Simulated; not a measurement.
Reaction: C2H6O (methoxymethane, SMILES COC) + H+ → C2H7O+ (SMILES C[OH+]C)
Each species at its own B3LYP-D3(BJ)/def2-TZVP minimum.

Quantity: proton affinity (enthalpy at 298 K, B3LYP-D3(BJ) rigid-rotor harmonic-oscillator terms), positive where energy is released, in kJ/mol. Radicals and triplets start from unrestricted determinants; spin-orbit coupling is neglected. CBS(X,Y): correlation extrapolated as X^-3, Hartree-Fock from the larger set. A bracket is a step between two methods taken in the basis named. Functionals run without relativity, which enters their misses. Double hybrids freeze cores in their MP2 part. 'core' is core correlation in cc-pwCVTZ, 'X2C' scalar relativity in cc-pVTZ-DK, both at CCSD(T).

CCSD(T)/CBS(cc-pVTZ,cc-pVQZ) + [CCSDT(Q) - CCSD(T)]/cc-pVDZ + core + X2C gives 791.3 kJ/mol.

Task: What does PBE/def2-TZVPD give here, and how do the other levels compare?

Result: PBE gives 777.5 kJ/mol, 13.8 kJ/mol below it. Differences of the others: r2SCAN/def2-TZVPD -5.6; PBE0/def2-TZVPD -5.6; wB97M-V/def2-TZVPD -13.0; B2PLYP/def2-TZVPD -6.2; CCSD(T)/CBS(cc-pVTZ,cc-pVQZ) + core + X2C 0.1 kJ/mol. Nearer than PBE: r2SCAN/def2-TZVPD, PBE0/def2-TZVPD, wB97M-V/def2-TZVPD, B2PLYP/def2-TZVPD, CCSD(T)/CBS(cc-pVTZ,cc-pVQZ) + core + X2C.
